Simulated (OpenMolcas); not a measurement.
**triplet AlNH4, step by step**

Wanted: a single-point energy (UHF/STO-3G), then the energy (CASSCF(2,2)/STO-3G), then the energy (CASPT2(2,2)/STO-3G), then a single-point energy (SC-NEVPT2(2,2)/STO-3G), then a single-point energy (MRCI(2,2)/STO-3G) of triplet AlNH4. 

The results are computed with OpenMolcas 26.06.

### Step 1. The structure to begin with

The species is AlNH4 (6 atoms), meant as a triplet with charge 0. SMILES of the parent species: `[NH2][AlH2]`. Geometry: a GFN2-xTB relaxation, a rough one for these elements and not checked as a minimum. That shape belongs to the parent species and isn't relaxed for this state.

Bond lengths: N1–Al2 1.774 Å, N1–H3 1.014 Å, N1–H4 1.015 Å, Al2–H5 1.541 Å, Al2–H6 1.541 Å. Angles: N1–Al2–H5 122.2°, N1–Al2–H6 121.7°, Al2–N1–H3 127.2°, Al2–N1–H4 125.8°, H5–Al2–H6 116.2°, H3–N1–H4 107.1°.

### Step 2. The energy at UHF/STO-3G (run 1)

The input, step1.input:

```
&gateway
  baslib
  $CurrDir
  basisset
  N.STO-3G....
  N1 0.033300 -0.953610 0.082480 angstrom
  End of Basis
  basisset
  Al.STO-3G....
  Al2 -0.024060 0.812590 -0.075910 angstrom
  End of Basis
  basisset
  H.STO-3G....
  H3 0.544950 -1.604770 -0.502640 angstrom
  H4 -0.449880 -1.502170 0.786600 angstrom
  H5 0.093740 1.518160 -1.441160 angstrom
  H6 -0.198060 1.729800 1.150640 angstrom
  End of Basis

&seward

&scf
  uhf
  spin
  3
  scramble
  0.25
  prorbitals
  1 1
```

The basis set STO-3G is read from a file made from the Basis Set Exchange's data (not shown).

On the command line:

```console
export MOLCAS_MEM=1860
pymolcas step1.input > step1.log
```

The log of the run:

```text
--- Start Module: gateway ---
[...]
--- Stop Module: gateway /rc=_RC_ALL_IS_WELL_ ---
--- Start Module: seward ---
[...]
      Basis functions           18
--- Stop Module: seward /rc=_RC_ALL_IS_WELL_ ---
--- Start Module: scf ---
[...]
       Convergence after  19 Iterations
[...]
::    Total SCF energy                               -294.8302099585
[...]
      Total spin, S                                     1.0101022301
[...]
      Total electronic charge=   24.000000
      Total            charge=   -0.000000
[...]
      Dipole Moment (debye):
      Origin of the operator (angstrom)=   -0.0043    0.1936   -0.0200
                   X=  2.2581E-01               Y= -7.1913E+00               Z=  6.4574E-01           Total=  7.2237E+00
      Quadrupole Moment (debye*angstrom):
[...]
--- Stop Module: scf /rc=_RC_ALL_IS_WELL_ ---
[...]
```

Wall time 1.9 s (1 thread of Arm Neoverse V1, shared host); peak memory 0.37 GiB.

### Step 3. A single-point energy at CASSCF(2,2)/STO-3G (run 2)

The input, step2.inp:

```
* AlH4N CASSCF
>>> EXPORT MOLCAS_PRINT=2

&GATEWAY
  BasLib
  $CurrDir
  BasisSet
  N.STO-3G....
  N1 0.033300 -0.953610 0.082480 angstrom
  End of Basis
  BasisSet
  Al.STO-3G....
  Al2 -0.024060 0.812590 -0.075910 angstrom
  End of Basis
  BasisSet
  H.STO-3G....
  H3 0.544950 -1.604770 -0.502640 angstrom
  H4 -0.449880 -1.502170 0.786600 angstrom
  H5 0.093740 1.518160 -1.441160 angstrom
  H6 -0.198060 1.729800 1.150640 angstrom
  End of Basis

&SEWARD

&RASSCF
  FileOrb
  $CurrDir/step1.UnaOrb
  Spin
  3
  Nactel
  2 0 0
  Inactive
  11
  Ras2
  2
  OrbListing
  Nothing
```

The basis set STO-3G is read from a file made from the Basis Set Exchange's data (not shown).

On the command line:

```console
export MOLCAS_MEM=1860
pymolcas step2.inp > step2.log
```

The log of the run:

```text
--- Start Module: gateway ---
[...]
--- Stop Module: gateway /rc=_RC_ALL_IS_WELL_ ---
--- Start Module: seward ---
[...]
      Basis functions           18
--- Stop Module: seward /rc=_RC_ALL_IS_WELL_ ---
--- Start Module: rasscf ---
[...]
      Number of active orbitals                  2
[...]
      Spin quantum number                      1.0
[...]
      Active orbitals                            2
[...]
      Number of CSFs                             1
[...]
      Number of root(s) required                 1
[...]
      Convergence after  9 iterations
[...]
      printout of CI-coefficients larger than  0.05 for root  1
      energy=    -294.823922
      conf/sym  11     Coeff  Weight
             1  uu   1.00000 1.00000
      Natural orbitals and occupation numbers for root  1
      sym 1:   1.000000   1.000000
      ************************************************************************************************************************
      *                                                    Final results                                                     *
[...]
::    RASSCF root number  1 Total energy:   -294.82392192
[...]
      Total electronic charge=   24.000000
      Total            charge=   -0.000000
[...]
      Dipole Moment (debye):
      Origin of the operator (angstrom)=   -0.0043    0.1936   -0.0200
                   X=  2.2630E-01               Y= -7.1954E+00               Z=  6.4607E-01           Total=  7.2279E+00
      Quadrupole Moment (debye*angstrom):
[...]
--- Stop Module: rasscf /rc=_RC_ALL_IS_WELL_ ---
[...]
```

It took 1.8 s on 1 thread of Arm Neoverse V1, shared host; peak memory 0.37 GiB.

### Step 4. A single-point energy at CASPT2(2,2)/STO-3G (run 3)

The input, step3.input:

```
>>> EXPORT MOLCAS_PRINT=2
&gateway
baslib=$CurrDir
basisset
N.STO-3G....
N1 0.033300 -0.953610 0.082480 angstrom
End of Basis
basisset
Al.STO-3G....
Al2 -0.024060 0.812590 -0.075910 angstrom
End of Basis
basisset
H.STO-3G....
H3 0.544950 -1.604770 -0.502640 angstrom
H4 -0.449880 -1.502170 0.786600 angstrom
H5 0.093740 1.518160 -1.441160 angstrom
H6 -0.198060 1.729800 1.150640 angstrom
End of Basis
&seward
&rasscf
fileorb=$CurrDir/step2.RasOrb
spin=3
nactel=2 0 0
inactive=11
ras2=2
orblisting=Nothing
&caspt2
imaginary=0.1
frozen=6
```

The basis set STO-3G is read from a file made from the Basis Set Exchange's data (not shown).

On the command line:

```console
export MOLCAS_MEM=1860
pymolcas step3.input > step3.log
```

The log of the run:

```text
--- Start Module: gateway ---
[...]
--- Stop Module: gateway /rc=_RC_ALL_IS_WELL_ ---
[...]
      Basis functions           18
[...]
--- Start Module: rasscf ---
[...]
      Number of active orbitals                  2
[...]
      Spin quantum number                      1.0
[...]
      Active orbitals                            2
[...]
      Number of CSFs                             1
[...]
      Number of root(s) required                 1
[...]
      Convergence after  4 iterations
[...]
      printout of CI-coefficients larger than  0.05 for root  1
      energy=    -294.823922
      conf/sym  11     Coeff  Weight
             1  uu   1.00000 1.00000
      Natural orbitals and occupation numbers for root  1
      sym 1:   1.000000   1.000000
      ************************************************************************************************************************
      *                                                    Final results                                                     *
[...]
::    RASSCF root number  1 Total energy:   -294.82392192
[...]
      Total electronic charge=   24.000000
      Total            charge=   -0.000000
[...]
      Dipole Moment (debye):
      Origin of the operator (angstrom)=   -0.0043    0.1936   -0.0200
                   X=  2.2637E-01               Y= -7.1954E+00               Z=  6.4608E-01           Total=  7.2279E+00
      Quadrupole Moment (debye*angstrom):
[...]
--- Stop Module: rasscf /rc=_RC_ALL_IS_WELL_ ---
--- Start Module: caspt2 ---
[...]
      E2 (Variational):          -0.0656182194
      Total energy:            -294.8895401443
[...]
      Reference weight:           0.97084
[...]
::    CASPT2 Root  1     Total energy:   -294.88954014
[...]
--- Stop Module: caspt2 /rc=_RC_ALL_IS_WELL_ ---
[...]
```

It took 1.8 s on 1 thread of Arm Neoverse V1, shared host; peak memory 0.37 GiB.

### Step 5. A single-point energy at SC-NEVPT2(2,2)/STO-3G (run 4)

The input, step4.input:

```
>>> EXPORT MOLCAS_PRINT=2

&GATEWAY
  BASLIB=$CurrDir
  BASISSET
  N.STO-3G....
  N1 0.033300 -0.953610 0.082480 angstrom
  End of Basis
  BASISSET
  Al.STO-3G....
  Al2 -0.024060 0.812590 -0.075910 angstrom
  End of Basis
  BASISSET
  H.STO-3G....
  H3 0.544950 -1.604770 -0.502640 angstrom
  H4 -0.449880 -1.502170 0.786600 angstrom
  H5 0.093740 1.518160 -1.441160 angstrom
  H6 -0.198060 1.729800 1.150640 angstrom
  End of Basis

&SEWARD

&RASSCF
  FILEORB=$CurrDir/step2.RasOrb
  SPIN=3
  NACTEL=2 0 0
  INACTIVE=11
  RAS2=2
  ORBLISTING=Nothing

&CASPT2
  SC-NEVPT2
  FROZEN=6
```

The basis set STO-3G is read from a file made from the Basis Set Exchange's data (not shown).

On the command line:

```console
export MOLCAS_MEM=1860
pymolcas step4.input > step4.log
```

The log of the run:

```text
--- Start Module: gateway ---

                                              &GATEWAY

                       available to each process: 1.9 GB of memory, 1 thread

 Basis Set     1 Label: N.STO-3G....
 Basis set is read from library:.
 basistype.tbl is not found

 Basis Set     2 Label: AL.STO-3G....
 Basis set is read from library:.
 basistype.tbl is not found

 Basis Set     3 Label: H.STO-3G....
 Basis set is read from library:.
 basistype.tbl is not found

++    Symmetry information:
      ---------------------

[... 230 lines left out ...]
      Note: transformation to natural orbitals
[... 7 lines left out ...]
      Natural orbitals and occupation numbers for root  1
[... 20 lines left out ...]
      Final state energy(ies):
[... 60 lines left out ...]
      Natural orbitals for root   1 are written to the RASORB.1 file
[... 75 lines left out ...]
 Compute H0 matrices for state    1
[... 14 lines left out ...]
--- Stop Module: caspt2 /rc=-6 ---

.########################.
.# Non-zero return code #.
.########################.

    Timing: Wall=1.49 User=1.14 System=0.35
```

Run time: 1.8 s. Hardware: 1 thread of Arm Neoverse V1, shared host; peak memory 0.37 GiB.

The program stopped with an error.

### Step 6. The energy at MRCI(2,2)/STO-3G (run 5)

The input, step5.inp:

```
&GATEWAY
  BasLib=$CurrDir
  BasisSet
  N.STO-3G....
  N1 0.033300 -0.953610 0.082480 angstrom
  End of Basis
  BasisSet
  Al.STO-3G....
  Al2 -0.024060 0.812590 -0.075910 angstrom
  End of Basis
  BasisSet
  H.STO-3G....
  H3 0.544950 -1.604770 -0.502640 angstrom
  H4 -0.449880 -1.502170 0.786600 angstrom
  H5 0.093740 1.518160 -1.441160 angstrom
  H6 -0.198060 1.729800 1.150640 angstrom
  End of Basis

&SEWARD

&RASSCF
  FileOrb=$CurrDir/step2.RasOrb
  Spin=3
  Nactel=2 0 0
  Inactive=11
  Ras2=2
  OrbListing=Nothing

&MOTRA
  LumOrb
  Frozen=6

&GUGA
  Electrons=12
  Spin=3
  Inactive=5
  Active=2
  CIAll=1

&MRCI
  SDCI
```

The basis set STO-3G is read from a file made from the Basis Set Exchange's data (not shown).

On the command line:

```console
export MOLCAS_MEM=1860
pymolcas step5.inp > step5.log
```

The log of the run:

```text
--- Start Module: gateway ---
[...]
--- Stop Module: gateway /rc=_RC_ALL_IS_WELL_ ---
[...]
      Basis functions           18
[...]
      Number of active orbitals                  2
[...]
      Spin quantum number                      1.0
[...]
      Active orbitals                            2
[...]
      Number of CSFs                             1
[...]
      Number of root(s) required                 1
[...]
      Convergence after  4 iterations
[...]
      printout of CI-coefficients larger than  0.05 for root  1
      energy=    -294.823922
      conf/sym  11     Coeff  Weight
             1  uu   1.00000 1.00000
      Natural orbitals and occupation numbers for root  1
      sym 1:   1.000000   1.000000
      ************************************************************************************************************************
      *                                                    Final results                                                     *
[...]
::    RASSCF root number  1 Total energy:   -294.82392192
[...]
      Dipole Moment (debye):
      Origin of the operator (angstrom)=   -0.0043    0.1936   -0.0200
                   X=  2.2637E-01               Y= -7.1954E+00               Z=  6.4608E-01           Total=  7.2279E+00
      Quadrupole Moment (debye*angstrom):
[...]
--- Start Module: guga ---
[...]
--- Stop Module: guga /rc=_RC_ALL_IS_WELL_ ---
--- Start Module: mrci ---
[...]
       (But an ACPF correction will be computed)
       USE THE DEFAULT ACPF G-VALUE GFAC=  0.16666666666666666
[...]
                      CI ENERGY:  -294.91762000
[...]
                ACPF CORRECTION:    -0.00566055
[...]
      Total electronic charge=   24.000000
      Total            charge=   -0.000000
[...]
     ACPF CORRECTION:     -0.00566055
[...]
  CI State   1     Total energy:   -294.91762000     QDav:     -0.00687573     QACPF:     -0.00566055
[...]
```

Run time: 2.1 s. Hardware: 1 thread of Arm Neoverse V1, shared host; peak memory 0.37 GiB.

### Step 7. Summary of results

| quantity | value |
| --- | --- |
| run 1, UHF/STO-3G: total energy | -294.83021 Eh |
| run 1, UHF/STO-3G: dipole moment | 7.22 D |
| run 1, UHF/STO-3G: ⟨S²⟩ | 2.030 |
| run 2, CASSCF(2,2)/STO-3G: total energy | -294.82392 Eh |
| run 2, CASSCF(2,2)/STO-3G: dipole moment (CASSCF density) | 7.23 D |
| run 3, CASPT2(2,2)/STO-3G: total energy | -294.88954 Eh |
| run 3, CASPT2(2,2)/STO-3G: dipole moment (CASSCF density) | 7.23 D |
| run 5, MRCI(2,2)/STO-3G: total energy | -294.91762 Eh |
| run 5, MRCI(2,2)/STO-3G: dipole moment (CASSCF density) | 7.23 D |
| run 4, SC-NEVPT2(2,2)/STO-3G | no result (crashed) |

In words: Mulliken charges (run 2, CASSCF(2,2)/STO-3G) run from -0.31 on H6 to +0.42 on Al2; they depend strongly on the basis. 1 of the 5 runs did not end normally.
